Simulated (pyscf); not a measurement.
Elementary routes open to `[O]=[B][OH]` + `[CH4]` in the gas phase (singlet surface):
A. `[CH3][B]([OH])[OH]` (C–H broken; B–C, H–O formed)
B. `[OH2]` + `[CH3][B]=[O]` (B–O, C–H broken; H–O, B–C formed)

Optimised with ωB97X-D3(BJ)/def2-SVP in PySCF. Correlated levels are frozen-core, on RHF or UHF. ΔMP2 is the change of the MP2 total energy from the triple- to the quadruple-zeta basis.

Task: Rank the routes by free-energy barrier at 600 K, lowest first, for CCSD(T)/def2-TZVPP + ΔMP2(QZVPP) energies (ideal gas, 1 atm, RRHO with modes under 100 cm⁻¹ raised to 100, one conformer, R ln 2 for chiral ones without a mode under 150 cm⁻¹).

Result: A (63.5 kcal/mol), B (78.3 kcal/mol)

Route A is the fastest of these, ahead of the next by 14.8 kcal/mol. The most stable products are those of A (ΔG = -4.1 kcal/mol), so kinetics and thermodynamics agree. At 1200 K A is still the fastest. A: On the product side the descent ends in a point that may be a rotor saddle (no frequency run), 2.2 kcal/mol over the lowest minimum found and 68.2 kcal/mol under the saddle at ωB97X-D3(BJ)/def2-TZVP. B: On the product side the descent ends in a complex (not fully relaxed), 5.6 kcal/mol under the separated species and 48.8 kcal/mol under the saddle at ωB97X-D3(BJ)/def2-TZVP. Only these routes are compared; each barrier is that of the saddle found, and lower ones may exist. The CCSD(T) − MP2 part came from the unnamed code, without density fitting, on the same reference.
